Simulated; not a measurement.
**HSO+: an energy map over angle O1–S2–H3 and change of the bonds S2–O1, S2–H3, all alike**

A grid of calculations on HOS, SMILES O=[SH+], charge +1, to see where the energy is lowest and how it rises around there.

Computed with an electronic-structure code. Level: RKS B3LYP-D4/def2-TZVP.

### Step 1. Starting geometry

SMILES `O=[SH+]`, 3 atoms, charge 1, spin multiplicity 1.

Atoms are counted from 1 here; the program's logs count them from 0.

Bond lengths: O1–S2 1.475 Å, S2–H3 1.422 Å. Angles: O1–S2–H3 104.2°.

As a file:

```xyz
3
HOS
O     1.04541   -0.07899    0.56688
S    -0.15600   -0.55378   -0.14468
H    -0.88941    0.63277   -0.42219
```

### Step 2. The minimum at this level

Contents of input.yaml:

```yaml
crystal:
  periodic: [false, false, false]
  atoms:
    - { symbol: O, position_ang: [1.045408, -0.078992, 0.566875] }
    - { symbol: S, position_ang: [-0.155996, -0.553775, -0.144684] }
    - { symbol: H, position_ang: [-0.889412, 0.632767, -0.422191] }
total_charge: 1
basis:
  gaussian: { orbitals: def2-TZVP }
hamiltonian:
  xc: { name: B3LYP }
  dispersion: d4
output:
  forces: true
relax:
  f_tol: 0.003
  max_steps: 120
```

On the command line:

```console
$ dft run input.yaml --threads 1 --pin off --max-ram 2560MiB --backend cpu --events-out ev --progress --plain --runs-dir out
```

The program printed, cut to the lines that bear on the results:

```text
Warning: RAYON_NUM_THREADS=1 ignored (pool sized by the plan → 1); use --threads N
[...]
Functional definition: B3LYP
[...]
466 factors; their error is unknown
[...]
mean field -12888.78084391 eV, -473.6539596843 hartree, gradient 3.7e-5 eV, S^2 0.000000; 0 other end points of the search recorded, 0 dependent functions left out
[...]
reference -12888.78100099 eV, -473.6539654570 hartree; 12, 12 occupied and 62, 62 virtual orbitals, 466 factors
relax step   1: F+E_penalty+E_count = -12888.81503814 eV  Δ(F+E_penalty+E_count) = +0.000e0 eV  max|allowed force component| = 1.811e0 eV/Å  Δτ_max = 0.0000 Å  (29 SCF iters, accepted)
[...]
relax step   5: F+E_penalty+E_count = -12888.86661879 eV  Δ(F+E_penalty+E_count) = -1.060e-5 eV  max|allowed force component| = 6.926e-3 eV/Å  Δτ_max = 0.0010 Å  (24 SCF iters, accepted)
[...]
relax step   6: F+E_penalty+E_count = -12888.86661997 eV  Δ(F+E_penalty+E_count) = -1.175e-6 eV  max|allowed force component| = 8.340e-5 eV/Å  Δτ_max = 0.0002 Å  (20 SCF iters, accepted)
466 factors; their error is unknown
[...]
mean field -12888.83232509 eV, -473.6558515827 hartree, gradient 2.7e-5 eV, S^2 0.000000; 1 other end points of the search recorded, 0 dependent functions left out
[...]
reference -12888.83248097 eV, -473.6558573113 hartree; 12, 12 occupied and 62, 62 virtual orbitals, 466 factors
Total energy: -12888.86677585 eV, -473.6571176248 hartree
Atom 0 at     1.019823    -0.077503     0.552954 Å, force     0.000064     0.000021     0.000038 eV/Å
Atom 1 at    -0.150279    -0.542246    -0.140313 Å, force    -0.000083     0.000016    -0.000044 eV/Å
Atom 2 at    -0.869543     0.619749    -0.412641 Å, force     0.000019    -0.000037     0.000007 eV/Å
Dipole moment:    -0.556670     0.023346    -0.303845 e Å
```

Run time: 5.5 s. Hardware: 1 thread of Arm Neoverse V2, shared host; peak memory 0.1 GiB.

The steps of the relaxation:

```tsv
step	energy from step 1 (eV)	largest force component (eV/Å)
1	0.0000	1.8114
2	-0.0376	0.9846
3	-0.0514	0.0644
4	-0.0516	0.0110
5	-0.0516	0.0069
6	-0.0516	0.0001
```

Close pairs (by a distance rule), those that changed most:

```tsv
bond	before (Å)	after (Å)	change (Å)
O1–S2	1.475	1.437	-0.038
S2–H3	1.422	1.393	-0.029
```

### Step 3. Plan of the scan

The axes are (1) angle O1–S2–H3: 15 values from 59.2 to 149.2 °; (2) change of the bonds S2–O1, S2–H3, all alike: 15 values from −0.156 to 0.241 Å.

Nothing else is relaxed (all other coordinates rigid). Energies count from the relaxed molecule at the same level. Points are written as (first, second).

Of the runs on the grid, 3 are shown in the steps below; the others differ only in the two coordinates.

### Step 4. Point (104.2°, 0.071 Å)

Contents of input.yaml:

```yaml
crystal:
  periodic: [false, false, false]
  atoms:
    - { symbol: O, position_ang: [1.077612, -0.054509, 0.587198] }
    - { symbol: S, position_ang: [-0.150279, -0.542246, -0.140313] }
    - { symbol: H, position_ang: [-0.906165, 0.678976, -0.4265] }
total_charge: 1
basis:
  gaussian: { orbitals: def2-TZVP }
hamiltonian:
  xc: { name: B3LYP }
  dispersion: d4
output:
  forces: true
```

On the command line:

```console
$ dft run input.yaml --threads 1 --pin off --max-ram 2560MiB --backend cpu --events-out ev --progress --plain --runs-dir out
```

The program printed, cut to the lines that bear on the results:

```text
Warning: RAYON_NUM_THREADS=1 ignored (pool sized by the plan → 1); use --threads N
[...]
[... 1 set-up line as earlier in the session ...]
[...]
466 factors; their error is unknown
[...]
mean field -12888.64097147 eV, -473.6488194669 hartree, gradient 1.0e-5 eV, S^2 0.000000; 0 other end points of the search recorded, 0 dependent functions left out
[...]
reference -12888.64112969 eV, -473.6488252815 hartree; 12, 12 occupied and 62, 62 virtual orbitals, 466 factors
Total energy: -12888.67521796 eV, -473.6500780022 hartree
Atom 0 at     1.077612    -0.054509     0.587198 Å, force    -3.088042    -1.124731    -1.818802 eV/Å
Atom 1 at    -0.150279    -0.542246    -0.140313 Å, force     2.364751     2.127784     1.527370 eV/Å
Atom 2 at    -0.906165     0.678976    -0.426500 Å, force     0.723290    -1.003053     0.291432 eV/Å
Dipole moment:    -0.583520     0.034895    -0.317392 e Å
```

It took 0.76 s on 1 thread of Arm Neoverse V2, shared host; peak memory 0.098 GiB.

Energy on the map's scale: 18 kJ/mol.

### Step 5. Grid point (123.5°, −0.014 Å)

Contents of input.yaml:

```yaml
crystal:
  periodic: [false, false, false]
  atoms:
    - { symbol: O, position_ang: [1.069964, -0.313063, 0.555516] }
    - { symbol: S, position_ang: [-0.150279, -0.542246, -0.140313] }
    - { symbol: H, position_ang: [-1.016168, 0.466089, -0.509653] }
total_charge: 1
basis:
  gaussian: { orbitals: def2-TZVP }
hamiltonian:
  xc: { name: B3LYP }
  dispersion: d4
output:
  forces: true
```

On the command line:

```console
$ dft run input.yaml --threads 1 --pin off --max-ram 2560MiB --backend cpu --events-out ev --progress --plain --runs-dir out
```

The program printed, cut to the lines that bear on the results:

```text
Warning: RAYON_NUM_THREADS=1 ignored (pool sized by the plan → 1); use --threads N
[...]
[... 1 set-up line as earlier in the session ...]
[...]
466 factors; their error is unknown
[...]
mean field -12888.41520604 eV, -473.6405227405 hartree, gradient 2.6e-5 eV, S^2 0.000000; 0 other end points of the search recorded, 0 dependent functions left out
[...]
reference -12888.41536187 eV, -473.6405284670 hartree; 12, 12 occupied and 62, 62 virtual orbitals, 466 factors
Total energy: -12888.44940721 eV, -473.6417796103 hartree
Atom 0 at     1.069964    -0.313063     0.555516 Å, force     0.055019     1.704111     0.211349 eV/Å
Atom 1 at    -0.150279    -0.542246    -0.140313 Å, force    -0.653254    -3.394394    -0.720151 eV/Å
Atom 2 at    -1.016168     0.466089    -0.509653 Å, force     0.598236     1.690283     0.508802 eV/Å
Dipole moment:    -0.572397     0.140312    -0.300070 e Å
```

It took 0.85 s on 1 thread of Arm Neoverse V2, shared host; peak memory 0.099 GiB.

On the map this point reads 40 kJ/mol.

### Step 6. Point (104.2°, 0.014 Å)

Contents of input.yaml:

```yaml
crystal:
  periodic: [false, false, false]
  atoms:
    - { symbol: O, position_ang: [1.031208, -0.072941, 0.559704] }
    - { symbol: S, position_ang: [-0.150279, -0.542246, -0.140313] }
    - { symbol: H, position_ang: [-0.876744, 0.631443, -0.415361] }
total_charge: 1
basis:
  gaussian: { orbitals: def2-TZVP }
hamiltonian:
  xc: { name: B3LYP }
  dispersion: d4
output:
  forces: true
```

On the command line:

```console
$ dft run input.yaml --threads 1 --pin off --max-ram 2560MiB --backend cpu --events-out ev --progress --plain --runs-dir out
```

The program printed, cut to the lines that bear on the results:

```text
Warning: RAYON_NUM_THREADS=1 ignored (pool sized by the plan → 1); use --threads N
[...]
[... 1 set-up line as earlier in the session ...]
[...]
466 factors; their error is unknown
[...]
mean field -12888.82402543 eV, -473.6555465760 hartree, gradient 3.3e-5 eV, S^2 0.000000; 0 other end points of the search recorded, 0 dependent functions left out
[...]
reference -12888.82418180 eV, -473.6555523222 hartree; 12, 12 occupied and 62, 62 virtual orbitals, 466 factors
Total energy: -12888.85843621 eV, -473.6568111486 hartree
Atom 0 at     1.031208    -0.072941     0.559704 Å, force    -0.728975    -0.266620    -0.429472 eV/Å
Atom 1 at    -0.150279    -0.542246    -0.140313 Å, force     0.564725     0.494676     0.363320 eV/Å
Atom 2 at    -0.876744     0.631443    -0.415361 Å, force     0.164250    -0.228056     0.066151 eV/Å
Dipole moment:    -0.562100     0.025289    -0.306626 e Å
```

Wall time 0.73 s (1 thread of Arm Neoverse V2, shared host); peak memory 0.098 GiB.

That is 0.8 kJ/mol from the zero.

### Step 7. Energy over the grid

225 points were computed. Energies in kJ/mol, from the relaxed molecule at the same level:

| change of the bonds S2–O1, S2–H3, all alike (Å) ↓, angle O1–S2–H3 (°) → | 59.2 | 65.6 | 72.0 | 78.5 | 84.9 | 91.3 | 97.7 | 104.2 | 110.6 | 117.0 | 123.5 | 129.9 | 136.3 | 142.7 | 149.2 |
| --- | --- | --- | --- | --- | --- | --- | --- | --- | --- | --- | --- | --- | --- | --- | --- |
| 0.241 | 278 | 253 | 222 | 195 | 174 | 161 | 155 | 155 | 162 | 175 | 193 | 217 | 245 | 278 | 315 |
| 0.212 | 260 | 233 | 200 | 170 | 148 | 133 | 126 | 126 | 133 | 146 | 165 | 189 | 218 | 252 | 291 |
| 0.184 | 245 | 215 | 180 | 148 | 124 | 108 | 101 | 100 | 107 | 120 | 139 | 164 | 194 | 229 | 270 |
| 0.156 | 233 | 200 | 162 | 128 | 103 | 85 | 77 | 76 | 82 | 96 | 115 | 141 | 172 | 208 | 250 |
| 0.127 | 224 | 188 | 147 | 111 | 83 | 64 | 55 | 53 | 59 | 73 | 93 | 119 | 151 | 189 | 231 |
| 0.099 | 219 | 180 | 136 | 97 | 67 | 47 | 36 | 34 | 40 | 53 | 74 | 101 | 134 | 172 | 217 |
| 0.071 | 219 | 176 | 129 | 87 | 55 | 33 | 21 | 18 | 24 | 38 | 58 | 86 | 120 | 160 | 206 |
| 0.042 | 224 | 178 | 127 | 82 | 47 | 24 | 10 | 7 | 12 | 26 | 47 | 75 | 110 | 151 | 198 |
| 0.014 | 235 | 185 | 131 | 83 | 46 | 20 | 5 | 1 | 6 | 19 | 41 | 69 | 105 | 148 | 196 |
| −0.014 | 254 | 199 | 141 | 90 | 50 | 22 | 6 | 1 | 5 | 19 | 40 | 70 | 107 | 150 | 200 |
| −0.042 | 280 | 222 | 159 | 105 | 62 | 32 | 15 | 8 | 12 | 25 | 47 | 77 | 115 | 160 | 211 |
| −0.071 | 318 | 255 | 188 | 130 | 84 | 52 | 32 | 25 | 28 | 41 | 63 | 94 | 132 | 178 | 231 |
| −0.099 | 366 | 298 | 227 | 165 | 116 | 81 | 60 | 51 | 54 | 66 | 89 | 120 | 159 | 206 | 261 |
| −0.127 | 428 | 354 | 278 | 212 | 160 | 122 | 99 | 89 | 91 | 104 | 126 | 157 | 198 | 246 | 302 |
| −0.156 | 507 | 428 | 347 | 276 | 221 | 180 | 155 | 144 | 145 | 157 | 179 | 211 | 252 | 301 | 358 |

On the same grid, largest force on an atom (eV/Å):

```tsv
change of the bonds S2–O1, S2–H3, all alike (Å) ↓, angle O1–S2–H3 (°) →	59.2	65.6	72.0	78.5	84.9	91.3	97.7	104.2	110.6	117.0	123.5	129.9	136.3	142.7	149.2
0.241	6.8	8.2	8.9	9.0	8.8	8.4	7.8	7.6	7.8	7.9	7.9	7.9	7.8	7.7	7.5
0.212	6.3	7.8	8.5	8.6	8.5	8.0	7.5	7.3	7.5	7.6	7.6	7.6	7.6	7.4	7.3
0.184	5.6	7.2	8.0	8.2	8.0	7.6	7.1	6.9	7.1	7.2	7.3	7.3	7.2	7.1	7.0
0.156	4.8	6.6	7.4	7.7	7.5	7.1	6.6	6.4	6.6	6.7	6.8	6.8	6.7	6.7	6.5
0.127	3.9	5.7	6.7	6.9	6.8	6.4	5.9	5.6	5.9	6.0	6.1	6.2	6.1	6.1	6.0
0.099	2.9	4.8	5.8	6.1	6.0	5.6	5.1	4.8	5.1	5.2	5.4	5.4	5.4	5.4	5.9
0.071	2.7	3.8	4.8	5.1	5.0	4.6	4.1	3.8	4.0	4.3	4.4	4.5	4.6	5.1	6.0
0.042	4.1	3.9	3.6	3.9	3.8	3.4	2.9	2.4	2.8	3.0	3.3	3.5	4.3	5.3	6.3
0.014	5.9	5.4	4.4	3.2	2.6	2.1	1.5	0.9	1.3	1.7	2.6	3.7	4.7	5.8	6.7
−0.014	8.0	7.3	6.2	4.8	3.5	2.4	1.6	1.0	1.6	2.5	3.5	4.6	5.6	6.6	7.5
−0.042	10.6	9.7	8.4	7.0	5.6	4.6	3.7	3.2	3.5	4.3	5.1	6.0	6.9	7.8	8.6
−0.071	13.7	12.7	11.2	9.7	8.4	7.3	6.5	5.9	6.0	6.6	7.3	8.0	8.8	9.5	10.2
−0.099	17.2	16.1	14.5	13.0	11.6	10.5	9.7	9.1	8.9	9.4	9.9	10.5	11.1	11.7	12.3
−0.127	21.3	20.1	18.4	16.8	15.4	14.3	13.4	12.9	12.5	12.7	13.1	13.6	14.0	14.5	14.9
−0.156	26.2	24.9	23.2	21.5	20.1	18.9	18.1	17.4	17.0	16.8	17.1	17.4	17.7	18.0	18.2
```

### Step 8. What came out

| quantity | value |
| --- | --- |
| lowest point | (104.2°, 0.014 Å), 0.8 kJ/mol |
| highest computed point | (59.2°, −0.156 Å), 506 kJ/mol above the lowest |
| largest force on an atom (eV/Å) | 0.9 at (104.2°, 0.014 Å) to 26.2 at (59.2°, −0.156 Å); 0.9 at the lowest point |
| time for the whole task | 3.1 min on 1 thread, shared host |

What this shows: The lowest computed point is at (104.2°, 0.014 Å), 0.8 kJ/mol from the relaxed molecule at the same level. The grid is coarse, so the lowest point of the scanned range may lie between grid points; coordinates that were held can hide deeper minima. The grid shows no other well, apart from its symmetry copies. The highest computed point, (59.2°, −0.156 Å), lies 506 kJ/mol above the lowest. Round the minimum the two coordinates are nearly uncoupled.
